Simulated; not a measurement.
**Redistribution: C4H9Cl + C3H8S → C4H10S + C3H7Cl**

Species: C4H9Cl (1-chloro-2-methylpropane) `CC(C)CCl`, singlet; C3H8S (2-propanethiol) `CC(C)S`, singlet; C4H10S (isobutyl mercaptan) `CC(C)CS`, singlet; C3H7Cl (2-chloropropane) `CC(C)Cl`, singlet. The partners trade Cl for SH; both sit on C, so the bond types are kept.

Shapes, held fixed at every level: PBE0-D4/def2-TZVP. Flexible molecules stand in one conformer, not always the lowest. Programs: an electronic-structure code. Electronic energies: no zero-point or thermal term.

```tsv
level	kind	ΔE (kJ/mol)	less CCSD(T)/CBS estimate
PBE-D4/def2-TZVPP	GGA	-0.9	+0.7
B3LYP-D4/def2-TZVPP	global hybrid	-1.5	+0.1
PBE0-D4/def2-TZVPP	global hybrid	-1.2	+0.4
wB97M-V/def2-TZVPP	range-separated hybrid	-1.3	+0.3
B2PLYP/def2-TZVPP	double hybrid	-1.6	0.0
MP2/def2-TZVPP	perturbation theory	-1.0	+0.6
CCSD/def2-TZVPP	coupled cluster or CI	-1.3	+0.3
CCSD(T)/CBS estimate	coupled cluster or CI	-1.6	0.0
```

The highest level, CCSD(T)/CBS estimate, gives ΔE = -1.6 kJ/mol; the levels span -1.6 to -0.9. That is about zero within the method's error. The column of differences is taken from that level and isn't an error. No measured value is set beside it here. The CBS estimate extrapolates MP2 from def2-TZVPP and def2-QZVPP and adds CCSD(T) − MP2 in the triple-zeta set, cores frozen.

Run times: 27 of the runs behind this (inputs of 11 to 15 atoms) took 1.6 s to 16 min of wall time each (median 7.5 s), on 2 to 4 threads of Arm Neoverse V1 or Intel Xeon at 2.7 GHz (where recorded). Some hosts were shared with other jobs. The program was a development build.
